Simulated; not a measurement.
Bulk modulus B0 (GPa) of 24 oxides, computed with PBE (PAW) and with LDA (PAW). The set holds measured phases with no doubt noted on the run or the magnetic state but for the caveats below. 15 more of the class have both values but aren't in it, for one of these reasons: built or high-temperature cells, doubts on the run or the magnetic state, unlike cells, values of zero, layered or molecular crystals, database compounds that came out metallic. Solids without a value at one level (not run, failed, or a magnetic order lost), or held back for tests, aren't counted.

All rows, in order of the shift (worked out from unrounded values):

| solid | PBE | LDA | shift (%) |
|---|---|---|---|
| SiO₂ (P4₁2₁2, No. 92) | 15.6 | 11.1 | -29 |
| corundum Cr₂O₃ | 206 | 217 | +5.1 |
| α-quartz (SiO2) | 31.7 | 34.3 | +8.4 |
| anatase TiO₂ (metastable phase) | 173 | 191 | +10.4 |
| corundum (α-Al2O3) | 230 | 257 | +11.9 |
| A-type hexagonal La₂O₃ | 109 | 124 | +14.2 |
| rock-salt MgO | 149 | 172 | +15.6 |
| cubic perovskite KTaO₃ | 188 | 218 | +15.8 |
| cubic perovskite BaZrO₃ | 150 | 175 | +17.1 |
| cubic perovskite BaHfO₃ | 155 | 183 | +17.5 |
| stishovite (SiO2) | 258 | 307 | +19.0 |
| corundum Ga₂O₃ (metastable phase) | 199 | 238 | +19.7 |
| rutile TiO₂ | 202 | 242 | +19.9 |
| rutile SnO₂ | 167 | 203 | +22 |
| rutile CrO₂ | 230 | 280 | +22 |
| rock-salt CaO | 105 | 129 | +22 |
| rock-salt SrO | 84.6 | 104 | +23 |
| rock-salt BaO | 69.1 | 85.9 | +24 |
| wurtzite ZnO | 129 | 162 | +25 |
| rock-salt CdO | 126 | 163 | +29 |
| antiferromagnetic (type II) rock-salt NiO | 193 | 252 | +30 |
| rutile PbO₂ | 106 | 140 | +32 |
| cuprite Ag₂O | 70.2 | 103 | +47 |
| hematite (α-Fe2O3) | 170 | 279 | +64 |

The shift from PBE to LDA has a median of +19.8 %, and eight in ten lie between +9.0 % and +31 %; LDA is the larger in 23 of 24. Each level is at its own cell, so the shift holds the change of volume too. For hematite it also holds a change of electronic state, from gapped in PBE to a closed gap in LDA, so its +64 % isn't the shift of one and the same state.

The program's runs of these crystals have no spin polarisation, but for corundum Cr2O3, antiferromagnetic (type II) rock-salt NiO, rutile CrO2, hematite (α-Fe2O3).

Density-functional runs with spin start from opposed moments for corundum Cr2O3, opposed moments for antiferromagnetic (type II) rock-salt NiO, parallel moments for rutile CrO2, opposed moments for hematite (α-Fe2O3).

Spin–orbit coupling is left out, also for the solids with elements from indium on (rutile SnO2, A-type hexagonal La2O3, cubic perovskite BaZrO3, cubic perovskite KTaO3, rock-salt BaO, cubic perovskite BaHfO3, rutile PbO2); its size isn't shown.

Each level is taken at its own relaxed cell. Caveats: the gap of the solid is closed in this run (PBE: cuprite Ag2O, rock-salt CdO; LDA: hematite (α-Fe2O3), rock-salt CdO). The program's density-functional and Hartree–Fock values are scalar-relativistic unless marked +SOC, with PAW data made under PBE.
